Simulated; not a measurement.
# Redistribution: C3H7Cl + C4H10S → C3H8S + C4H9Cl

Species: C3H7Cl (2-chloropropane) `CC(C)Cl`, singlet; C4H10S (2-methyl-2-propanethiol) `CC(C)(C)S`, singlet; C3H8S (2-propanethiol) `CC(C)S`, singlet; C4H9Cl (2-chloro-2-methylpropane) `CC(C)(C)Cl`, singlet. The partners trade Cl for SH; both sit on C, so the bond types are kept.

Shapes, held fixed at every level: PBE0-D4/def2-TZVP. Flexible molecules stand in one conformer, not always the lowest. Programs: an electronic-structure code. The zero-point and thermal change to 298 K, harmonic and unscaled (PBE0-D4/def2-TZVP), is -0.2 kJ/mol.

Question: Estimate the reaction enthalpy at 298 K.

Answer: From tabulated heats of formation (CRC Handbook of Chemistry and Physics), ΔH(298 K) = -3.9 kJ/mol. All levels lie within 4 kJ/mol, near the uncertainty of the heats themselves, so they can't be ranked here. The heats of C3H7Cl, C4H9Cl come from older tables and can be uncertain by 10 kJ/mol or more. The CBS estimate extrapolates MP2 from def2-TZVPP and def2-QZVPP and adds CCSD(T) − MP2 in the triple-zeta set, cores frozen.

| level | kind | ΔH (kJ/mol) | computed − measured |
| --- | --- | --- | --- |
| HF/def2-SVP | Hartree–Fock | -5.7 | -1.8 |
| r2SCAN-D4/def2-TZVPP | meta-GGA | -4.3 | -0.4 |
| B3LYP-D4/def2-TZVPP | global hybrid | -3.8 | +0.1 |
| r2SCAN0-D4/def2-TZVPP | global hybrid | -4.0 | -0.1 |
| B2PLYP/def2-TZVPP | double hybrid | -4.0 | -0.1 |
| CCSD/def2-TZVPP | coupled cluster or CI | -3.4 | +0.5 |
| CCSD(T)/CBS estimate | coupled cluster or CI | -3.4 | +0.5 |

Cost: 28 of the runs behind this (inputs of 11 to 15 atoms) took 2.4 s to 6.8 min of wall time each (median 6.8 s), on 2 to 4 threads of various Arm Neoverse and Intel Xeon processors (where recorded). Among them: CCSD(T)/def2-SVP single point (4 runs), 2.4 to 7.5 s each; CCSD(T)/def2-TZVPP single point (4 runs), 59 s to 6.8 min each. The times give a sense of scale, and aren't a controlled comparison. Some hosts were shared, so the times are rough. The program was a development build.
